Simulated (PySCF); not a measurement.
Isomers of C4H6N2, one GFN2-xTB conformer each. Single-point energies are computed at PBE0/pcSseg-1 (PySCF, gas phase, no added dispersion term), electronic only.

Question: Rank them by PBE0/pcSseg-1 energy, lowest first (kJ/mol).
A. `[H]/[N:4]=[C:3](\[CH:2]=[CH2:1])[N:5]=[CH2:6]` with C1–C2–C3–N4 -169°, C2–C3–N5–C6 130°
B. `[CH:1]#[C:2][CH2:3][NH:4][N:5]=[CH2:6]` with C2–C3–N4–N5 -143°, C3–N4–N5–C6 -167°
C. `[H]/[N:3]=[C:2](/[CH3:1])[CH2:4][C:5]#[N:6]` with C1–C2–C4–C5 66°
D. `Cc1ncc[nH]1`

Answer: D (0.0), C (108.7), A (195.2), B (371.7).

As drawn, the lowest has an aromatic ring, which the highest lacks; the highest has a C≡C bond, a C=N bond and an N–N linkage, which the lowest lacks. GFN2-xTB itself gives, in the same order: 0.0, 183.7, 251.2, 344.2. Both levels put the same isomer lowest; measured from each level's own lowest isomer, the values differ by up to 75.0 kJ/mol ([H]/N=C(/C)CC#N: 183.7 against 108.7).

Q: Which frontier levels, dipoles and rotational constants go with these structures?

A: 
```json
{"SMILES": "Cc1ncc[nH]1", "HOMO (eV, PBE0/pcSseg-1)": "-6.39", "LUMO (eV)": "0.86", "dipole (D)": "3.69", "A, B, C (MHz)": "9009, 3664, 2648"}
{"SMILES": "[H]/N=C(/C)CC#N", "HOMO (eV, PBE0/pcSseg-1)": "-7.84", "LUMO (eV)": "-0.54", "dipole (D)": "3.33", "A, B, C (MHz)": "6840, 2432, 2102"}
{"SMILES": "[H]/N=C(\\C=C)N=C", "HOMO (eV, PBE0/pcSseg-1)": "-7.35", "LUMO (eV)": "-1.35", "dipole (D)": "2.03", "A, B, C (MHz)": "5785, 3254, 2160"}
{"SMILES": "C#CCNN=C", "HOMO (eV, PBE0/pcSseg-1)": "-6.37", "LUMO (eV)": "0.33", "dipole (D)": "1.63", "A, B, C (MHz)": "18197, 1591, 1517"}
```

Run times: 4 timed runs behind this (PBE0/pcSseg-1 NMR shielding; inputs of 12 atoms) needed 12 to 16 s of wall time each, on one thread of Arm Neoverse V1 or Intel Xeon Platinum 8259CL. The hosts were shared with other jobs, which can slow a run.
